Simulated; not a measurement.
The input, for the program:

```yaml
crystal:
  periodic: [false, false, false]
  atoms:
    - {symbol: B, position_ang: [0.000000, -0.145938, 1.735039]}
    - {symbol: N, position_ang: [0.000000, 0.147620, -0.099624]}
    - {symbol: P, position_ang: [0.000000, -0.001682, -1.635416]}
basis:
  gaussian: {orbitals: cc-pVDZ, fitting: {mean_field: def2-universal-jkfit}}
magnetization: {spin_polarized: false, initial_magnetization: 1}
hamiltonian: {xc: pbe0}
correlation: {method: fic_mrcisd_q, electrons: valence, active_space: {window: {electrons: 3, orbitals: 3}}}
scf: {lower_state_search: full}
```

```sh
$ dft run in.yaml --threads 1 --pin off --events-out ev --progress --plain --max-ram 2393MiB
```

Problem. One thing in this input was set wrong on purpose, beside settings that are merely unusual. What is the gravest fault, and what does the program do?

Solution. Active space on a functional. How the run ends: refused.
```
Error: invalid value for `correlation.active_space`: it starts from restricted Hartree–Fock orbitals; set hamiltonian.xc: hf without magnetization.spin_polarized
```

Time and hardware: the run behind this (3 atoms in its input) lasted 0.03 s of wall time on one thread of Arm Neoverse N1. The host was shared with other jobs. The program was a development build.
